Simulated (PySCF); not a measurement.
Estimate the missing entries of this data sheet.

Compound: C3H3O (doublet state).
Numbering: `[CH2:1]=[C:2][CH:3]=[O:4]` (hydrogens: H5, H6 on C1; H7 on C3)

Geometry (PBE0-D3(BJ)/def2-SVP, Å), atoms numbered from 1 in this order:
```
atom  x, y, z in Å
C1     1.2428   -0.2046   -0.0522
C2    -0.0230    0.0305    0.1242
C3    -1.3892    0.2689    0.3219
O4    -2.0679    1.0063   -0.3939
H5     2.0150    0.4172    0.4215
H6     1.5914   -1.0288   -0.6900
H7    -1.8373   -0.2655    1.1925
```

```csv
property,level,value
point group,PBE0-D3(BJ)/def2-SVP,?
"rotational constants A, B, C",PBE0-D3(BJ)/def2-SVP,"52.365, 4.507, 4.274 GHz"
dipole moment,PBE0-D3(BJ)/def2-SVP,?
isotropic g value,"unrestricted B3LYP/IGLO-III on C O, pcH-1 on H, mean-field spin–orbit",2.00519
spin squared ⟨S²⟩,"unrestricted B3LYP/IGLO-III on C O, pcH-1 on H",0.768
largest isotropic hyperfine couplings (means over sets of like nuclei),"unrestricted B3LYP/IGLO-III on C O, pcH-1 on H",?
```

The electronic properties come from PySCF, for the isolated species, density fitting.

(1) What are the largest isotropic hyperfine couplings (means over sets of like nuclei)?

(2) The point group?

(3) The dipole moment?

Results:

(1) 1H +138.6 (H5/H6), 13C +53.6 (C2), 13C -45.7 (C1), 13C -40.2 (C3), 17O -25.4 (O4) MHz.

(2) Cs.

(3) 3.18 D.

The dipole equals about 10.6 × 10⁻³⁰ C·m (1 D = 3.33564 × 10⁻³⁰ C·m). With B = h/(8π²I), that is 505.379 GHz u Å² over I, the principal moments of inertia are 9.7, 112.1 and 118.3 u Å² (most abundant isotopes); the inertial defect Ic − Ia − Ib is -3.5 u Å² (zero for a rigid planar frame, negative otherwise). At 9.50 GHz, hν = g·μB·B₀ (B₀ the magnetic field) puts the centre of the isotropic spectrum, to first order, at 338.5 mT. ⟨S²⟩ is 0.018 above the pure-spin value S(S + 1) = 0.75. The rotational constants make it an asymmetric top with κ = (2B − A − C)/(A − C) = -0.99, nearer the prolate limit (−1).

Cost: of two timed runs behind this (inputs of 7 atoms), the shorter took 16 s of wall time and the longer 22 s, on one thread (processor not recorded). For example: PBE0-D3(BJ)/def2-SVP geometry optimisation, 16 s.
